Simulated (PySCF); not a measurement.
**Partners of chloride**

Gas-phase complexes of chloride (charge -1), each in one structure from a short search with a few starts, optimised by PBE0-D3(BJ)/def2-SVPD or PBE0-D3(BJ)/def2-TZVPD; other ways of binding may lie lower. Energies in kcal/mol, PBE0-D3(BJ)/def2-TZVPD, counterpoise-corrected (PySCF): interaction is complex less parts frozen as they stand in it, binding adds what it costs to deform them. Contacts are written partner···chloride; electrostatic, Pauli and orbital are terms of the uncorrected same energy, whose rest is dispersion or correlation.

Frequency runs check only 4 of the 7 structures; these show no clear imaginary mode.

Problem. Order these partners of chloride by binding energy, strongest first: beryllium hydride, acetylene, fluoroform, fluorosilane, ammonia, bromine, acetonitrile.

Solution. beryllium hydride (-44.7), bromine (-36.0), fluorosilane (-22.2), fluoroform (-15.7), acetonitrile (-15.1), acetylene (-11.3), ammonia (-8.9).
```json
{"partner": "beryllium hydride", "contact": "Be···Cl", "distance (Å)": "1.99", "binding": "-44.7", "interaction": "-60.4", "electrostatic": "-64.0", "Pauli": "54.1", "orbital": "-50.0"}
{"partner": "bromine", "contact": "Br···Cl", "distance (Å)": "2.42", "binding": "-36.0", "interaction": "-46.1", "electrostatic": "-66.7", "Pauli": "100.8", "orbital": "-79.7"}
{"partner": "fluorosilane", "contact": "Si···Cl", "distance (Å)": "2.46", "binding": "-22.2", "interaction": "-35.2", "electrostatic": "-58.5", "Pauli": "70.7", "orbital": "-46.6"}
{"partner": "fluoroform", "contact": "H···Cl", "distance (Å)": "2.19", "binding": "-15.7", "interaction": "-16.7", "electrostatic": "-21.4", "Pauli": "15.0", "orbital": "-9.9"}
{"partner": "acetonitrile", "contact": "H···Cl", "distance (Å)": "2.25", "binding": "-15.1", "interaction": "-15.5", "electrostatic": "-18.6", "Pauli": "13.2", "orbital": "-9.5"}
{"partner": "acetylene", "contact": "H···Cl", "distance (Å)": "2.21", "binding": "-11.3", "interaction": "-11.9", "electrostatic": "-13.9", "Pauli": "12.9", "orbital": "-10.4"}
{"partner": "ammonia", "contact": "H···Cl", "distance (Å)": "2.32", "binding": "-8.9", "interaction": "-9.2", "electrostatic": "-11.4", "Pauli": "8.8", "orbital": "-6.1"}
```

Run times: 11 timed runs behind this (inputs of 3 to 7 atoms) took 4.2 s to 6.9 min of wall time each (median 22 s), on one thread of AMD EPYC 7R43 or Arm Neoverse N1. The hosts were shared, so the times are rough.
